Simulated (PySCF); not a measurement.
Shifts of the heteroatoms

Numbering as in the mapped SMILES `[CH3:1][CH2:2][CH2:3][F:4]` (H(Xn): hydrogen on atom n).

Method: couplings computed with B3LYP/pcJ-1 (spin–dipole term only in couplings to heteroatoms), structure optimised with GFN2-xTB, shielding tensors at PBE0/pcSseg-1 (GIAO), in PySCF (fast rotation and ring inversion assumed for equivalent nuclei, one computed conformer, no solvent model, no relativistic terms).

Task: Predict the ¹⁹F NMR data.

Result: 
```
atoms                environment  σ (ppm)  δ (ppm)
   F4  fluorine on an sp3 carbon    412.6   -211.7
```

Shieldings were converted by a linear fit to measured shifts: ¹⁹F: δ = 146.13 − 0.903σ +14.6 on sp3 carbon (rms 6.0 ppm, 223 shifts, 7.0 ppm with the 5 outliers that the fit left out vs CFCl3, solution or neat liquid). Occasional misses reach two or three times the rms, and more in compound classes unlike the fitted ones. Couplings are scaled by factors fitted to measured values: ²J(H,H) × 0.95 (rms 1.3 Hz), ³J(H,H) × 0.92 (rms 0.5 Hz), ¹J(C,F) × 0.77 (rms 8.7 Hz), ²J(C,F) × 1.14 (rms 1.9 Hz, 10.1 with 1 outliers), ³J(C,F) × 1.46 (rms 1.5 Hz); all others are unscaled and can be 10–30 % off.

Couplings (the largest are listed; each averaged over equivalent pairs): ¹J(C3,F4) = -172.5 Hz, ²J(F4,H(C3)) = 52.7 Hz, ²J(C2,F4) = 19.9 Hz, ³J(C1,F4) = 16.7 Hz, ³J(F4,H(C2)) = 7.7 Hz.

On a 500 MHz spectrometer ¹⁹F resonates near 470.5 MHz, so 1 ppm is 470.5 Hz.

Wall time of the runs with 11 atoms in the input: PBE0/pcSseg-1 NMR shielding, 5.9 s; B3LYP/pcJ-1 indirect spin-spin coupling, 12 s. They ran on one thread (processor not recorded). The times give a sense of scale, and aren't a controlled comparison.
